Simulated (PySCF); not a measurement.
## `[o+]1ccccc1`, [C₅H₅O]+, charge +1

Geometry (Å), atoms numbered from 1 in this order:
```xyz
11

C    -0.3841    1.1203    0.0220
C    -1.2933    0.0671    0.0265
C    -0.8031   -1.2081   -0.0034
O     0.4954   -1.4402   -0.0342
C     1.3769   -0.4586   -0.0396
C     0.9802    0.8488   -0.0114
H    -0.7362    2.1454    0.0435
H    -2.3627    0.2282    0.0520
H    -1.3896   -2.1179   -0.0027
H     2.3985   -0.8154   -0.0657
H     1.7247    1.6336   -0.0162
```

Total charge +1.

Level of theory: quadratic response CAM-B3LYP/def2-TZVPD first hyperpolarisability, Taylor convention, gas phase (PySCF). Geometry: PBE0-D3(BJ)/def2-TZVP.

**Question.** Give the tensor of the second harmonic β(−2ω;ω,ω) at 1907 nm in the axes of these coordinates.

**Answer.** In au, Taylor convention; rows are the first index (the induced dipole):
```csv
,xx,yy,zz,xy,xz,yz
x,+21.9,-12.0,+3.5,-16.6,-0.5,-0.1
y,-16.6,-12.2,-10.1,-12.0,-0.1,+0.4
z,-0.5,+0.4,-0.6,-0.1,+3.4,-10.0
```
Norm of βᵢ = ⅓ Σⱼ (βᵢⱼⱼ + βⱼᵢⱼ + βⱼⱼᵢ): 41.0 au, hyper-Rayleigh value 18.4 au.

Cost: the PySCF run behind this (11 atoms in its input) took 30 s (wall time) on one thread of Arm Neoverse V2, with a peak memory of 0.92 GiB. The host was shared with other jobs, which can slow a run.
